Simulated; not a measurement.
Breaking the P1–H2 bond in PH (multiplicity 3 held). Energies count from the point at 1.429 Å.


Signs of static correlation in cc-pV(D+d)Z, with CASSCF(6,5), from runs.

| R (Å) | T1 of restricted CCSD | ⟨S²⟩ of UHF | largest double amplitude of restricted CCSD | weight of the CASSCF reference in MRCISD | CASSCF natural occupations |
|---|---|---|---|---|---|
| 1.143 | 0.019 | 2.025 | 0.042 | 0.952 | 1.99 1.98 1.00 1.00 0.03 |
| 1.286 | 0.019 | 2.024 | 0.049 | 0.950 | 1.99 1.98 1.00 1.00 0.03 |
| 1.429 | 0.020 | 2.023 | 0.066 | 0.948 | 1.99 1.98 1.00 1.00 0.03 |
| 1.571 | 0.022 | 2.023 | 0.089 | 0.947 | 1.99 1.96 1.00 1.00 0.05 |
| 1.714 | 0.025 | 2.028 | 0.118 | 0.946 | 2.00 1.94 1.00 1.00 0.07 |
| 1.929 | 0.033 | 2.218 | 0.171 | 0.946 | 2.00 1.89 1.00 1.00 0.12 |
| 2.143 | 0.050 | 2.562 | ___ | 0.945 | 2.00 1.81 1.00 1.00 0.20 |
| 2.500 | ___ | 2.839 | 0.320 | 0.945 | 2.00 1.59 1.00 1.00 0.41 |
| 2.857 | 0.220 | 2.939 | 0.281 | 0.945 | 2.00 1.37 1.00 1.00 0.63 |
| 3.286 | 0.330 | 2.981 | 0.126 | 0.945 | 2.00 1.20 1.00 1.00 0.80 |
| 3.857 | 0.392 | 2.996 | 0.122 | 0.945 | 2.00 1.09 1.00 1.00 0.91 |
| 4.571 | 0.416 | 3.000 | 0.136 | 0.945 | 2.00 1.03 1.00 1.00 0.97 |
| 5.714 | 0.424 | 3.000 | 0.138 | 0.945 | 2.00 1.00 1.00 1.00 1.00 |

Problem. What belongs in the gaps?

Solution. 
- 2.143, largest double amplitude of restricted CCSD: 0.231
- 2.500, T1 of restricted CCSD: 0.108

Doubts at one or more of the structures used: a restricted determinant that unrestricted orbitals would lower (RO-CCSD(T)/cc-pV(D+d)Z); other coupled-cluster roots lie near (RO-CCSD(T)/cc-pV(D+d)Z); T1 above 0.05 (RO-CCSD(T)/cc-pV(D+d)Z, U-CCSD(T)/cc-pV(D+d)Z); a spin-contaminated determinant (U-CCSD(T)/cc-pV(D+d)Z); the program's own flag: large difference (U-CCSD(T)/cc-pV(D+d)Z).
